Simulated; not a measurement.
Consider the isomerisation: `CSC(C)F` → `FCCCS`.

Calculated with an electronic-structure code (gas phase, PBE0-D4/def2-TZVP geometries, no zero-point term in ΔE). CBS: MP2 limit from def2 TZ/QZ plus the TZ coupled-cluster correction, frozen cores. Functionals use def2-TZVPP. B3LYP here is the variant with VWN-RPA as its local correlation; programs differ in this. Each species was taken in one conformer, which may not be the lowest.

```csv
level,ΔE (kJ/mol),difference from CCSD(T)/CBS
B3LYP-D4,6.9,2.8
ωB97X-V,5.3,1.2
ωB97M-V,6.1,2.0
B2PLYP,5.3,1.2
PBE,10.4,6.3
PBE0,6.0,1.9
HF/def2-TZVPP,-3.9,-8.0
SCS-MP2/def2-QZVPP,3.2,-0.9
HF/CBS(def2),-3.5,-7.6
CCSD/CBS(def2),1.7,-2.4
CCSD(T)/CBS,4.1,0
```

Largest T1 diagnostic among the species: 0.011.

In def2-TZVPP, CCSD(T) changes the Hartree–Fock value by +5.2 kJ/mol (the triples alone add +2.4 kJ/mol) and MP2 changes it by +7.5 kJ/mol. From PBE to PBE0 (25 % exact exchange), in def2-TZVPP and without D4, ΔE moves by −4.4 kJ/mol.

CCSD(T)/CBS has its own doubt, a few kJ/mol and more with outer-core shells, so smaller differences from it don't rank the levels.

Wall-clock times of runs on species here (12 atoms): PBE0-D4/def2-TZVPP single point (2 runs), 2.1 to 2.6 s each; PBE0-D4/def2-TZVP vibrational analysis, 2.9 min. They ran on 4 threads of Arm Neoverse V2 or Intel Xeon Platinum 8488C (where recorded). Some hosts were shared with other jobs. The program was a development build.
